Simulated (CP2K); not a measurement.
# C5H6 (2-methyl-1-buten-3-yne): HF/STO-3G

What is the vertical ionisation energy of C5H6 (2-methyl-1-buten-3-yne) at HF/STO-3G? 

The results are computed with CP2K 2026.2.

## Step 1: The system as given

C5H6: 11 atoms, total charge 0, spin state singlet. SMILES: `C#CC(=C)C`. Geometry: relaxed at PBE0-D4/def2-TZVP.

Bond lengths: C1–C2 1.203 Å, C2–C3 1.426 Å, C3–C4 1.335 Å, C3–C5 1.500 Å, C1–H6 1.064 Å, C4–H7 1.084 Å, C4–H8 1.082 Å, C5–H9 1.093 Å, C5–H10 1.093 Å, C5–H11 1.090 Å. Some angles: C1–C2–C3 177.6°, C2–C3–C4 120.8°, C2–C3–C5 116.1°, C4–C3–C5 123.1°, C2–C1–H6 179.2°, C3–C4–H7 120.7°, C3–C4–H8 121.4°, C3–C5–H9 110.6°, C3–C5–H10 110.6°, C3–C5–H11 110.8°.

## Step 2: A single-point energy at HF/STO-3G

gas.inp

```
&GLOBAL
 PROJECT_NAME gas
 RUN_TYPE ENERGY
 PRINT_LEVEL MEDIUM
&END
&FORCE_EVAL
 METHOD QS
 &DFT
  BASIS_SET_FILE_NAME ./sto_3g.basis
  POTENTIAL_FILE_NAME POTENTIAL
  &QS
   METHOD GAPW
   EPS_DEFAULT 1.0E-10
  &END
  &MGRID
   CUTOFF 280
   REL_CUTOFF 50
   NGRIDS 4
  &END
  &POISSON
   PERIODIC NONE
   POISSON_SOLVER MULTIPOLE
  &END
  &SCF
   SCF_GUESS ATOMIC
   EPS_SCF 1.0E-07
   MAX_SCF 150
   ADDED_MOS 5
   &DIAGONALIZATION
    ALGORITHM STANDARD
   &END
   &MIXING
    METHOD DIRECT_P_MIXING
    ALPHA 0.4
   &END
  &END
  &XC
   &XC_FUNCTIONAL NONE
   &END
   &HF
    FRACTION 1
    &SCREENING
     EPS_SCHWARZ 1.0E-10
    &END
    &MEMORY
     MAX_MEMORY 1050
    &END
   &END
  &END
  &PRINT
   &MOMENTS
    PERIODIC F
    REFERENCE COM
    MAX_MOMENT 1
   &END
   &MO ON
    ENERGIES T
    OCCUPATION_NUMBERS T
    NDIGITS 6
    &EACH
     QS_SCF 0
    &END
    ADD_LAST NUMERIC
   &END
   &LOWDIN ON
   &END
   &HIRSHFELD OFF
   &END
  &END
 &END
 &SUBSYS
  &CELL
   ABC 10.7 11.7 9.5
   PERIODIC NONE
  &END
  &COORD
   C     -1.345100     1.765600     1.023600
   C     -0.786700     0.836000     0.502900
   C     -0.073000    -0.237900    -0.105500
   C     -0.718400    -1.309500    -0.570900
   C      1.416500    -0.080200    -0.182900
   H     -1.852900     2.580700     1.482100
   H     -0.174900    -2.125300    -1.033200
   H     -1.795300    -1.393800    -0.500600
   H      1.842600     0.040200     0.816500
   H      1.678700     0.815000    -0.752400
   H      1.874100    -0.947800    -0.659100
  &END
  &TOPOLOGY
   &CENTER_COORDINATES
   &END
  &END
  &KIND C
   BASIS_SET STO-3G
   POTENTIAL ALL
   LEBEDEV_GRID 194
   RADIAL_GRID 100
  &END
  &KIND H
   BASIS_SET STO-3G
   POTENTIAL ALL
   LEBEDEV_GRID 194
   RADIAL_GRID 100
  &END
 &END
&END
```

Run with:

```sh
$ OMP_NUM_THREADS=1 cp2k.psmp -i gas.inp > gas.out 2>&1
```

The program printed:

```text
CP2K| version string:                                       CP2K version 2026.2
[...]
 GLOBAL| Method name                                                        CP2K
[...]
 GLOBAL| Run type                                                         ENERGY
[...]
 DFT| Spin restricted Kohn-Sham (RKS) calculation                            RKS
 DFT| Multiplicity                                                             1
[...]
 DFT| Charge                                                                   0
[...]
 QS| Method:                                                                GAPW
[...]
 QS| Density cutoff [a.u.]:                                                140.0
[...]
 QS| Relative density cutoff [a.u.]:                                        25.0
[...]
                             - Atoms:                                         11
[...]
                             - Spherical basis functions:                     31
[...]
 Number of electrons:                                                         36
[...]
     1 P_Mix/Diag. 0.40E+00    0.6     1.20281559      -190.1933353546 -1.90E+02
[...]
    20 DIIS/Diag.  0.13E-06    0.3     0.00000007      -190.3890374782  2.84E-14
  *** SCF run converged in    20 steps ***
[...]
  Overlap energy of the core charge distribution:               0.00007593153046
  Self energy of the core charge distribution:               -154.02657684847242
  Core Hamiltonian energy:                                    -31.36029403277195
  Hartree energy:                                              64.68916834143292
  Exchange-correlation energy:                                  0.00000000000000
  Hartree-Fock Exchange energy:                               -28.06933606523664
[...]
                     Mulliken Population Analysis
 #  Atom  Element  Kind  Atomic population                           Net charge
       1     C        1          6.123552                             -0.123552
       2     C        1          6.042756                             -0.042756
       3     C        1          5.986635                              0.013365
       4     C        1          6.118216                             -0.118216
       5     C        1          6.176764                             -0.176764
       6     H        2          0.896139                              0.103861
       7     H        2          0.935345                              0.064655
       8     H        2          0.929890                              0.070110
       9     H        2          0.928895                              0.071105
      10     H        2          0.928864                              0.071136
      11     H        2          0.932944                              0.067056
 # Total charge                             36.000000                  0.000000
[...]
  Dipole moment [Debye]
    X=  0.2777485E+00 Y= -0.1396503E+00 Z= -0.9898720E-01  Total=      0.3262590
 ENERGY| Total FORCE_EVAL ( QS ) energy [hartree]           -190.389037478218114
[...]
```

Run time: 6.6 s. Hardware: 1 thread of Arm Neoverse V1, shared host; peak memory 0.56 GiB.

## Step 3: The doublet cation, same level

gas.inp

```
&GLOBAL
  PROJECT_NAME gas
  RUN_TYPE ENERGY
  PRINT_LEVEL MEDIUM
&END GLOBAL

&FORCE_EVAL
  METHOD Quickstep
  &DFT
    BASIS_SET_FILE_NAME ./sto_3g.basis
    POTENTIAL_FILE_NAME POTENTIAL
    CHARGE 1
    MULTIPLICITY 2
    UNRESTRICTED_KOHN_SHAM T
    &QS
      METHOD GAPW
      EPS_DEFAULT 1.0E-10
    &END QS
    &MGRID
      CUTOFF 280
      REL_CUTOFF 50
      NGRIDS 4
    &END MGRID
    &POISSON
      PERIODIC NONE
      POISSON_SOLVER MULTIPOLE
    &END POISSON
    &SCF
      SCF_GUESS ATOMIC
      EPS_SCF 1.0E-06
      MAX_SCF 40
      &OT
        MINIMIZER CG
        PRECONDITIONER FULL_ALL
      &END OT
      &OUTER_SCF
        EPS_SCF 1.0E-06
        MAX_SCF 5
      &END OUTER_SCF
    &END SCF
    &XC
      &XC_FUNCTIONAL NONE
      &END XC_FUNCTIONAL
      &HF
        FRACTION 1
        &SCREENING
          EPS_SCHWARZ 1.0E-10
        &END SCREENING
        &MEMORY
          MAX_MEMORY 1050
        &END MEMORY
      &END HF
    &END XC
    &PRINT
      &MOMENTS
        PERIODIC F
        REFERENCE COM
        MAX_MOMENT 1
      &END MOMENTS
      &MO_CUBES
        NLUMO 3
        NHOMO -1
        WRITE_CUBE F
      &END MO_CUBES
      &LOWDIN ON
      &END LOWDIN
      &HIRSHFELD OFF
      &END HIRSHFELD
      &MO_MOLDEN ON
        NDIGITS 8
        NLUMO 3
      &END MO_MOLDEN
    &END PRINT
  &END DFT
  &SUBSYS
    &CELL
      ABC 10.7 11.7 9.5
      PERIODIC NONE
    &END CELL
    &COORD
      C      3.994300     7.387900     5.549150
      C      4.552700     6.458300     5.028450
      C      5.266400     5.384400     4.420050
      C      4.621000     4.312800     3.954650
      C      6.755900     5.542100     4.342650
      H      3.486500     8.203000     6.007650
      H      5.164500     3.497000     3.492350
      H      3.544100     4.228500     4.024950
      H      7.182000     5.662500     5.342050
      H      7.018100     6.437300     3.773150
      H      7.213500     4.674500     3.866450
    &END COORD
    &KIND C
      BASIS_SET STO-3G
      POTENTIAL ALL
      LEBEDEV_GRID 194
      RADIAL_GRID 100
    &END KIND
    &KIND H
      BASIS_SET STO-3G
      POTENTIAL ALL
      LEBEDEV_GRID 194
      RADIAL_GRID 100
    &END KIND
  &END SUBSYS
&END FORCE_EVAL
```

Run with:

```sh
$ OMP_NUM_THREADS=1 cp2k.psmp -i gas.inp > gas.out 2>&1
```

The program printed, shortened:

```text
CP2K| version string:                                       CP2K version 2026.2
[...]
 GLOBAL| Method name                                                        CP2K
[...]
 GLOBAL| Run type                                                         ENERGY
[...]
 DFT| Spin unrestricted (spin-polarized) Kohn-Sham calculation               UKS
 DFT| Multiplicity                                                             2
[...]
 DFT| Charge                                                                   1
[...]
 QS| Method:                                                                GAPW
[...]
 QS| Density cutoff [a.u.]:                                                140.0
[...]
 QS| Relative density cutoff [a.u.]:                                        25.0
[...]
                             - Atoms:                                         11
[...]
                             - Spherical basis functions:                     31
[...]
 Number of electrons:                                                         18
[...]
     1 OT CG       0.15E+00    0.7     0.25780753      -176.1566866000 -1.76E+02
[...]
    11 OT CG       0.11E+01    0.4     0.00000083      -190.1539050873 -1.81E-09
  *** SCF run converged in    11 steps ***
[...]
  Overlap energy of the core charge distribution:               0.00007593153046
  Self energy of the core charge distribution:               -154.02657684847242
  Core Hamiltonian energy:                                    -32.22691422667624
  Hartree energy:                                              65.46873117317632
  Exchange-correlation energy:                                  0.00000000000000
  Hartree-Fock Exchange energy:                               -27.68464158246370
[...]
                     Mulliken Population Analysis
 #  Atom  Element  Kind  Atomic population (alpha,beta) Net charge  Spin moment
       1     C        1         3.431198     2.501413     0.067389     0.929786
       2     C        1         2.702281     3.254946     0.042772    -0.552665
       3     C        1         2.962243     2.887598     0.150159     0.074645
       4     C        1         3.357022     2.626774     0.016204     0.730247
[...]
  Dipole moment [Debye]
    X= -0.1110494E+01 Y= -0.4661312E+00 Z= -0.1159236E+00  Total=      1.2099229
[...]
 HOMO - LUMO gap [eV] :   10.989537
 ENERGY| Total FORCE_EVAL ( QS ) energy [hartree]           -190.153905087279895
[...]
```

Run time: 38 s. Hardware: 1 thread of Arm Neoverse V1, shared host; peak memory 0.58 GiB.

## Step 4: Summary of results

Level: HF/STO-3G.

| quantity | value |
| --- | --- |
| singlet C5H6: total energy | -190.38904 Eh |
| singlet C5H6: dipole moment | 0.33 D |
| singlet C5H6: HOMO energy | -7.47 eV |
| singlet C5H6: LUMO energy | 7.08 eV |
| singlet C5H6: HOMO–LUMO gap | 14.55 eV |
| doublet cation: total energy | -190.15391 Eh |
| doublet cation: HOMO energy (highest over α and β) | -16.49 eV |
| doublet cation: LUMO energy (lowest over α and β) | -5.50 eV |
| doublet cation: ⟨S²⟩ | 0.963 |
| vertical ionisation energy (to the doublet cation) | 6.398 eV |

**Reading.** Removing an electron at fixed nuclei costs 6.40 eV (617 kJ/mol). The negative HOMO energy of the first species, 7.47 eV, lies 1.07 eV above that difference. In a minimal basis such a difference can be off by several eV, whatever the method. ⟨S²⟩ (doublet cation) is 0.96 where a pure doublet has 0.75: the reference is spin-contaminated.
